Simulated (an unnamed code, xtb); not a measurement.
# Ligand exchange: BH2Cl + CHF3S → BH2(SH) + CClF3

Species: BH2Cl `BCl`, singlet; CHF3S `FC(F)(F)S`, singlet; BH2(SH), singlet; CClF3 `FC(F)(F)Cl`, singlet. The partners trade Cl for SH: B–Cl and C–SH bonds give way to B–SH and C–Cl.

Shapes, held fixed at every level: PBE0-D4/def2-TZVP. Programs: unnamed code, xtb 6.7.1. The zero-point and thermal change to 298 K, harmonic and unscaled (PBE0-D4/def2-TZVP), is +0.9 kJ/mol.

| level | kind | ΔH(298 K) (kJ/mol) | less CCSD(T)/CBS estimate | core time (sum over the molecules) |
| --- | --- | --- | --- | --- |
| GFN0-xTB | semi-empirical | +4.6 | -5.3 | – |
| SPW92/def2-TZVPP | LDA | -3.2 | -13.1 | 4.1 s |
| B3LYP-D4/def2-TZVPP | global hybrid | +8.4 | -1.5 | 11 s |
| PBE0-D4/def2-TZVPP | global hybrid | +3.7 | -6.2 | 7.7 s |
| r2SCAN0-D4/def2-TZVPP | global hybrid | +5.0 | -4.9 | 13 s |
| wB97X-V/def2-TZVPP | range-separated hybrid | +9.0 | -0.9 | 23 s |
| MP2/def2-TZVPP | perturbation theory | +8.6 | -1.3 | – |
| CCSD(T)/CBS estimate | coupled cluster or CI | +9.9 | 0.0 | 2.8 min |

The highest level, CCSD(T)/CBS estimate, gives ΔH(298 K) = +9.9 kJ/mol; the levels span -3.2 to +9.9. They disagree on the sign: 7 of 8 are positive. The column of differences is taken from that level and isn't an error. No measured value is set beside it here. The CBS estimate extrapolates MP2 from def2-TZVPP and def2-QZVPP and adds CCSD(T) − MP2 in the triple-zeta set, cores frozen. Core time is wall time times threads, on shared x86 and Arm servers, and rough.

Run times: PBE0-D4/def2-TZVP vibrational analysis in the unnamed code (4 runs, 4 to 6 atoms), 3.1 to 49 s each on 2 threads. Each time covers all that its run computed. Some hosts were shared, so the times are rough. The unnamed code was a development build.
